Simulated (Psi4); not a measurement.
**MP2-F12/aug-cc-pVDZ (density fitting, density fitting for correlation) run of Si2H6 (Si(SiH3)H3)**

What is the energy change on altering one bond length of Si2H6 (Si(SiH3)H3) at MP2-F12/aug-cc-pVDZ (density fitting, density fitting for correlation)? 

Program for the calculation: Psi4 1.11.

1 further run of the same task is left out (set aside as unsound or not needed).

## (1) The molecule

Si2H6: 8 atoms, total charge 0, spin state singlet. SMILES: `[H][Si]([H])([H])[SiH3]`. Geometry: relaxed at GFN2-xTB.

Bond lengths: Si1–Si2 2.306 Å, Si2–H3 1.466 Å, Si2–H4 1.466 Å, Si2–H5 1.466 Å, Si1–H6 1.466 Å, Si1–H7 1.465 Å, Si1–H8 1.466 Å. Some angles: Si1–Si2–H3 112.6°, Si1–Si2–H4 112.5°, Si1–Si2–H5 112.6°, Si2–Si1–H6 112.4°, Si2–Si1–H7 112.6°, Si2–Si1–H8 112.4°, H3–Si2–H4 106.2°, H3–Si2–H5 106.2°, H4–Si2–H5 106.2°, H6–Si1–H7 106.3°.

## (2) The energy at MP2-F12/aug-cc-pVDZ (density fitting, density fitting for correlation)

File job.dat:

```
memory 1600 mb

molecule system {
  0 1
  Si    -0.003820     0.008720    -1.153760
  Si     0.003300    -0.007010     1.151760
  H      0.787910     1.093190     1.720490
  H      0.570390    -1.241800     1.702990
  H     -1.342970     0.113550     1.719020
  H      1.349220    -0.009830    -1.716900
  H     -0.663510     1.194270    -1.706010
  H     -0.700510    -1.151100    -1.717600
  units angstrom
}

set basis aug-cc-pVDZ
set scf_type df
set freeze_core true

energy('mp2-f12')
print_variables()
```

Run with:

```console
psi4 -n 1 job.dat job.out
```

job.out:

```text
Psi4 1.11 release

   => Loading Basis Set <=

    Name: AUG-CC-PVDZ
    Role: ORBITAL
    Keyword: BASIS

         ---------------------------------------------------------
                                   SCF
                              RHF Reference
                        1 Threads,   1525 MiB Core
         ---------------------------------------------------------

  ==> Geometry <==

    Molecular point group: c1
    Full point group: C1

    Geometry (in Angstrom), charge = 0, multiplicity = 1:

       Center              X                  Y                   Z               Mass
    ------------   -----------------  -----------------  -----------------  -----------------
         SI          -0.003593973017     0.007976346968    -1.152889877705    27.976926534650
         SI           0.003526026983    -0.007753653032     1.152630122295    27.976926534650
         H            0.788136026983     1.092446346968     1.721360122295     1.007825032230
         H            0.570616026983    -1.242543653032     1.703860122295     1.007825032230
         H           -1.342743973017     0.112806346968     1.719890122295     1.007825032230
         H            1.349446026983    -0.010573653032    -1.716029877705     1.007825032230
         H           -0.663283973017     1.193526346968    -1.705139877705     1.007825032230
         H           -0.700283973017    -1.151843653032    -1.716729877705     1.007825032230

  Running in c1 symmetry.

  Rotational constants: A =      1.52036  B =      0.17261  C =      0.17260 [cm^-1]
  Rotational constants: A =  45579.20202  B =   5174.69700  C =   5174.54060 [MHz]
  Nuclear repulsion =   91.911215534472618

  Charge       = 0
  Multiplicity = 1
  Electrons    = 34
  Nalpha       = 17
  Nbeta        = 17

  ==> Algorithm <==

  SCF Algorithm Type is DF.
  DIIS enabled.
  MOM disabled.
  Fractional occupation disabled.
  Guess Type is SAD.
  Energy threshold   = 1.00e-08
  Density threshold  = 1.00e-08
  Integral threshold = 1.00e-12

  ==> Primary Basis <==

  Basis Set: AUG-CC-PVDZ
    Blend: AUG-CC-PVDZ
    Number of shells: 52
    Number of basis functions: 108
    Number of Cartesian functions: 112
    Spherical Harmonics?: true
    Max angular momentum: 2

   => Loading Basis Set <=

    Name: (AUG-CC-PVDZ AUX)
    Role: RIFIT
    Keyword: DF_BASIS_F12

  ==> Integral Setup <==

  DFHelper Memory: AOs need 0.031 GiB; user supplied 1.118 GiB.
  SCF_SUBTYPE=INCORE selected. In-core MEM_DF algorithm will be used.
  Using in-core AOs.

  ==> MemDFJK: Density-Fitted J/K Matrices <==

    J tasked:                   Yes
    K tasked:                   Yes
    wK tasked:                   No
    Memory [MiB]:              1144
    Algorithm:                 Core
    Schwarz Cutoff:           1E-12
    Mask sparsity (%):       0.0000
    Fitting Condition:        1E-10

   => Auxiliary Basis Set <=

  Basis Set: (AUG-CC-PVDZ AUX)
    Blend: AUG-CC-PVDZ-RI
    Number of shells: 110
    Number of basis functions: 322
    Number of Cartesian functions: 370
    Spherical Harmonics?: true
    Max angular momentum: 3

  Minimum eigenvalue in the overlap matrix is 2.2973622485E-04.
  Reciprocal condition number of the overlap matrix is 2.3939465542E-05.
    Using symmetric orthogonalization.

  ==> Pre-Iterations <==

  SCF Guess: Superposition of Atomic Densities via on-the-fly atomic UHF (no occupation information).

   -------------------------
    Irrep   Nso     Nmo
   -------------------------
     A        108     108
   -------------------------
    Total     108     108
   -------------------------

  ==> Iterations <==

                           Total Energy        Delta E     RMS |[F,P]|

   @DF-RHF iter SAD:  -580.76274066701023   -5.80763e+02   0.00000e+00
   @DF-RHF iter   1:  -581.28693076976322   -5.24190e-01   1.61181e-03 DIIS/ADIIS
   @DF-RHF iter   2:  -581.33051611362089   -4.35853e-02   5.21500e-04 DIIS/ADIIS
   @DF-RHF iter   3:  -581.33586873012200   -5.35262e-03   1.52920e-04 DIIS/ADIIS
   @DF-RHF iter   4:  -581.33641646117701   -5.47731e-04   2.14476e-05 DIIS
   @DF-RHF iter   5:  -581.33642718557928   -1.07244e-05   3.10327e-06 DIIS
   @DF-RHF iter   6:  -581.33642742233349   -2.36754e-07   4.23170e-07 DIIS
   @DF-RHF iter   7:  -581.33642742653296   -4.19948e-09   5.95421e-08 DIIS
   @DF-RHF iter   8:  -581.33642742661664   -8.36735e-11   8.93042e-09 DIIS
  Energy and wave function converged.

  ==> Post-Iterations <==

    Orbital Energies [Eh]
    ---------------------

    Doubly Occupied:

       1A    -68.782396     2A    -68.782323     3A     -6.128269
       4A     -6.128092     5A     -4.231985     6A     -4.231805
       7A     -4.231802     8A     -4.231654     9A     -4.231653
      10A     -4.231172    11A     -0.767139    12A     -0.686740
      13A     -0.499734    14A     -0.499710    15A     -0.471392
      16A     -0.471346    17A     -0.418291

    Virtual:

      18A      0.039370    19A      0.041952    20A      0.064233
      21A      0.064241    22A      0.072030    23A      0.072040
      24A      0.074997    25A      0.089115    26A      0.089119
      27A      0.101672    28A      0.101696    29A      0.104012
      30A      0.142013    31A      0.155512    32A      0.155553
      33A      0.166095    34A      0.197007    35A      0.197067
      36A      0.219979    37A      0.239199    38A      0.239252
      39A      0.252633    40A      0.301076    41A      0.319581
      42A      0.319588    43A      0.348493    44A      0.360697
      45A      0.368281    46A      0.368299    47A      0.396797
      48A      0.396896    49A      0.412738    50A      0.412761
      51A      0.428403    52A      0.442663    53A      0.442803
      54A      0.472214    55A      0.472257    56A      0.541224
      57A      0.544611    58A      0.544916    59A      0.550794
      60A      0.551286    61A      0.583366    62A      0.583420
      63A      0.586583    64A      0.602020    65A      0.602077
      66A      0.675325    67A      0.684940    68A      0.685038
      69A      0.729516    70A      0.742096    71A      0.763653
      72A      0.763707    73A      0.782408    74A      0.817673
      75A      0.820664    76A      0.820759    77A      0.914064
      78A      0.914318    79A      0.968328    80A      1.008068
      81A      1.008088    82A      1.012177    83A      1.012224
      84A      1.206245    85A      1.294237    86A      1.375003
      87A      1.407699    88A      1.408009    89A      1.461532
      90A      1.461626    91A      1.769246    92A      1.799726
      93A      1.892437    94A      1.892569    95A      1.899983
      96A      1.900039    97A      2.033499    98A      2.052366
      99A      2.125995   100A      2.126137   101A      2.143911
     102A      2.143980   103A      2.220352   104A      2.272717
     105A      2.313771   106A      2.313847   107A      2.397448
     108A      2.397502

    Final Occupation by Irrep:
              A
    DOCC [    17 ]
    NA   [    17 ]
    NB   [    17 ]

  @DF-RHF Final Energy:  -581.33642742661664

   => Energetics <=

    Nuclear Repulsion Energy =             91.9112155344726176
    One-Electron Energy =                -988.4442759444123112
    Two-Electron Energy =                 315.1966329833230702
    Total Energy =                       -581.3364274266166376

Computation Completed

Properties will be evaluated at   0.000000,   0.000000,   0.000000 [a0]

Properties computed using the SCF density matrix

 Multipole Moments:

 ------------------------------------------------------------------------------------
     Multipole            Electronic (a.u.)      Nuclear  (a.u.)        Total (a.u.)
 ------------------------------------------------------------------------------------

 L = 1.  Multiply by 2.5417464519 to convert [e a0] to [Debye]
 Dipole X            :         -0.0026016            0.0017667           -0.0008348
 Dipole Y            :          0.0080294           -0.0057905            0.0022389
 Dipole Z            :         -0.0118793            0.0067542           -0.0051251
 Magnitude           :                                                    0.0056548

 ------------------------------------------------------------------------------------

	total time  =          1 seconds =       0.02 minutes

  //>>>>>>>>>>>>>>>>>>>>>>>>>>>>>>>>>>>//
  //               DFMP2               //
  //<<<<<<<<<<<<<<<<<<<<<<<<<<<<<<<<<<<//

   => Loading Basis Set <=

    Name: (AUG-CC-PVDZ AUX)
    Role: RIFIT
    Keyword: DF_BASIS_F12

	 --------------------------------------------------------
	                          DF-MP2
	      2nd-Order Density-Fitted Moller-Plesset Theory
	              RMP2 Wavefunction,   1 Threads

	 --------------------------------------------------------

   => Auxiliary Basis Set <=

  Basis Set: (AUG-CC-PVDZ AUX)
    Blend: AUG-CC-PVDZ-RI
    Number of shells: 110
    Number of basis functions: 322
    Number of Cartesian functions: 370
    Spherical Harmonics?: true
    Max angular momentum: 3

	 --------------------------------------------------------
	                 NBF =   108, NAUX =   322
	 --------------------------------------------------------
	   CLASS    FOCC     OCC    AOCC    AVIR     VIR    FVIR
	   PAIRS      10      17       7      91      91       0
	 --------------------------------------------------------

	-----------------------------------------------------------
	 ==================> DF-MP2 Energies <====================
	-----------------------------------------------------------
	 Reference Energy          =    -581.3364274266166376 [Eh]
	 Singles Energy            =      -0.0000000000000000 [Eh]
	 Same-Spin Energy          =      -0.0304862740475248 [Eh]
	 Opposite-Spin Energy      =      -0.1934644879752700 [Eh]
	 Correlation Energy        =      -0.2239507620227947 [Eh]
	 Total Energy              =    -581.5603781886394472 [Eh]
	-----------------------------------------------------------
	 ================> DF-SCS-MP2 Energies <==================
	-----------------------------------------------------------
	 SCS Same-Spin Scale       =       0.3333333333333333 [-]
	 SCS Opposite-Spin Scale   =       1.2000000000000000 [-]
	 SCS Same-Spin Energy      =      -0.0101620913491749 [Eh]
	 SCS Opposite-Spin Energy  =      -0.2321573855703239 [Eh]
	 SCS Correlation Energy    =      -0.2423194769194989 [Eh]
	 SCS Total Energy          =    -581.5787469035361710 [Eh]
	-----------------------------------------------------------

	total time  =          0 seconds =       0.00 minutes

  //>>>>>>>>>>>>>>>>>>>>>>>>>>>>>>>>>>>//
  //              MP2-F12              //
  //<<<<<<<<<<<<<<<<<<<<<<<<<<<<<<<<<<<//

 -----------------------------------------------------------
                      DF-MP2-F12/3C(FIX)
             Density-Fitted Explicitly Correlated
               2nd Order Moeller-Plesset Theory
                RMP2 Wavefunction,  1 Threads

 -----------------------------------------------------------

 Using DF INCORE algorithm

 ===> Forming the OBS and CABS <===

  Orbital Basis Set (OBS)
  Basis Set: AUG-CC-PVDZ
    Blend: AUG-CC-PVDZ
    Number of shells: 52
    Number of basis functions: 108
    Number of Cartesian functions: 112
    Spherical Harmonics?: true
    Max angular momentum: 2

  Complementary Auxiliary Basis Set (CABS)
    Orthogonalizing basis for space RIBS.
    0 linear dependencies will be 'removed'.
    Projecting out 'ALL' from 'RIBS' to obtain space 'CABS'
    0 linear dependencies will be 'removed'.
        Orbital space before projecting out:    (n = 1): 380
        Orbital space after projecting out:     (n = 1): 272

  Basis Set: CABS
    Blend: AUG-CC-PVDZ + AUG-CC-PVDZ-OPTRI
    Number of shells: 136
    Number of basis functions: 380
    Number of Cartesian functions: 434
    Spherical Harmonics?: true
    Max angular momentum: 4

  Auxiliary Basis Set
  Basis Set: (AUG-CC-PVDZ AUX)
    Blend: AUG-CC-PVDZ-RI
    Number of shells: 110
    Number of basis functions: 322
    Number of Cartesian functions: 370
    Spherical Harmonics?: true
    Max angular momentum: 3

  Frozen Core Orbitals:  10

  ----------------------------------------
      NOCC   NOBS   NCABS    NRI   NAUX
  ----------------------------------------
        17    108     272    380    322
  ----------------------------------------

 ===> Forming the Integrals <===
 No screening will be used to compute integrals
   Fock Matrix
   One-Electron Integrals
     Forming J
     Forming K

 ===> Forming the F12 Intermediate Tensors <===
   [J_AB]^(-1)
   V Intermediate
   X Intermediate
   C Intermediate
   B Intermediate

 ===> Computing F12/3C(FIX) Energy Correction <===

  i   j  |     E_F12(Singlet)     E_F12(Triplet)            E_F12
 ----------------------------------------------------------------------
 11  11  |    -0.001418351284     0.000000000000      -0.001418351284
 11  12  |    -0.002101619589    -0.000103979888      -0.002205599477
 11  13  |    -0.002194342122    -0.000301051615      -0.002495393737
 11  14  |    -0.002193834227    -0.000301062018      -0.002494896246
 11  15  |    -0.002065536199    -0.000319109664      -0.002384645863
 11  16  |    -0.002065035762    -0.000319156902      -0.002384192664
 11  17  |    -0.004845661085    -0.000502810707      -0.005348471792
 12  12  |    -0.001443514295     0.000000000000      -0.001443514295
 12  13  |    -0.002518534633    -0.000275847983      -0.002794382616
 12  14  |    -0.002516465885    -0.000275823346      -0.002792289231
 12  15  |    -0.002663484715    -0.000274387372      -0.002937872087
 12  16  |    -0.002661366746    -0.000274338985      -0.002935705731
 12  17  |    -0.001659144413    -0.000523595957      -0.002182740370
 13  13  |    -0.001798233406     0.000000000000      -0.001798233406
 13  14  |    -0.001289697324    -0.000334659391      -0.001624356715
 13  15  |    -0.003715789047    -0.000032234714      -0.003748023761
 13  16  |    -0.001341237879    -0.000335656275      -0.001676894154
 13  17  |    -0.001488723713    -0.000663175089      -0.002151898802
 14  14  |    -0.001798357405     0.000000000000      -0.001798357405
 14  15  |    -0.001339014767    -0.000335553732      -0.001674568498
 14  16  |    -0.003716318081    -0.000032208224      -0.003748526305
 14  17  |    -0.001492185346    -0.000663552572      -0.002155737918
 15  15  |    -0.001987324582     0.000000000000      -0.001987324582
 15  16  |    -0.001392078349    -0.000347102799      -0.001739181148
 15  17  |    -0.001220129096    -0.000584991004      -0.001805120100
 16  16  |    -0.001984943472     0.000000000000      -0.001984943472
 16  17  |    -0.001224275432    -0.000585145039      -0.001809420471
 17  17  |    -0.005201292105     0.000000000000      -0.005201292105

 ===> DF-MP2-F12/3C(FIX) Energies <===

     RHF Reference Energy:              -581.336427426617
     CABS Singles Correction:            -0.024163916742
     CABS-corrected Reference Energy:   -581.360591343359
     MP2 Correlation Energy:             -0.223950762023
     F12/3C(FIX) Correction Energy:      -0.068721934235
     MP2-F12/3C(FIX) Correlation Energy: -0.292672696258
  Total DF-MP2-F12/3C(FIX) Energy:      -581.653264039616

	total time  =         22 seconds =       0.37 minutes

  Variable Map:
  ----------------------------------------------------------------------------
  "CURRENT CORRELATION ENERGY"               =>      -0.292672696258
  "CURRENT ENERGY"                           =>    -581.653264039616
  "CURRENT REFERENCE ENERGY"                 =>    -581.360591343359
  "CUSTOM SCS-MP2 CORRELATION ENERGY"        =>      -0.242319476919
  "CUSTOM SCS-MP2 TOTAL ENERGY"              =>    -581.578746903536
  "DD SOLVATION ENERGY"                      =>       0.000000000000
  "F12 CABS CORRECTION ENERGY"               =>      -0.024163916742
  "HF KINETIC ENERGY"                        =>     581.454918844933
  "HF POTENTIAL ENERGY"                      =>   -1162.791346271550
  "HF TOTAL ENERGY"                          =>    -581.336427426617
  "HF VIRIAL RATIO"                          =>       1.999796215640
  "HF-CABS TOTAL ENERGY"                     =>    -581.360591343359
  "MP2 CORRELATION ENERGY"                   =>      -0.223950762023
  "MP2 DOUBLES ENERGY"                       =>      -0.223950762023
  "MP2 OPPOSITE-SPIN CORRELATION ENERGY"     =>      -0.193464487975
  "MP2 SAME-SPIN CORRELATION ENERGY"         =>      -0.030486274048
  "MP2 SINGLES ENERGY"                       =>      -0.000000000000
  "MP2 TOTAL ENERGY"                         =>    -581.560378188639
  "MP2-F12 CORRECTION ENERGY"                =>      -0.068721934235
  "MP2-F12 CORRELATION ENERGY"               =>      -0.292672696258
  "MP2-F12 DOUBLES ENERGY"                   =>      -0.292672696258
  "MP2-F12 OPPOSITE-SPIN CORRELATION ENERGY" =>      -0.254800978935
  "MP2-F12 SAME-SPIN CORRELATION ENERGY"     =>      -0.037871717323
  "MP2-F12 SINGLES ENERGY"                   =>       0.000000000000
  "MP2-F12 TOTAL ENERGY"                     =>    -581.653264039616
  "NUCLEAR REPULSION ENERGY"                 =>      91.911215534473
  "ONE-ELECTRON ENERGY"                      =>    -988.444275944412
  "PCM POLARIZATION ENERGY"                  =>       0.000000000000
  "PE ENERGY"                                =>       0.000000000000
  "SCF ITERATION ENERGY"                     =>    -581.336427426617
  "SCF ITERATIONS"                           =>       8.000000000000
  "SCF TOTAL ENERGY"                         =>    -581.336427426617
  "SCS-MP2 CORRELATION ENERGY"               =>      -0.242319476919
  "SCS-MP2 TOTAL ENERGY"                     =>    -581.578746903536
  "TWO-ELECTRON ENERGY"                      =>     315.196632983323

  Array Variable Map:
  ----------------------------------------------------------------------------
  "CURRENT DIPOLE"                           =>      -0.000834821925 ... -0.005125134412 1 by 3
  "SCF DIPOLE"                               =>      -0.000834821925 ... -0.005125134412 1 by 3
  "SCF TOTAL ENERGIES"                       =>    -580.762740667010 ... -581.336427426617 1 by 9

    Psi4 run time: 0:00:23.05
```

It took 24 s on 1 thread of Intel Xeon at 2.80GHz (Skylake/Cascade Lake), shared host; peak memory 1.8 GiB.

(Part 1 of 2 ends here.)
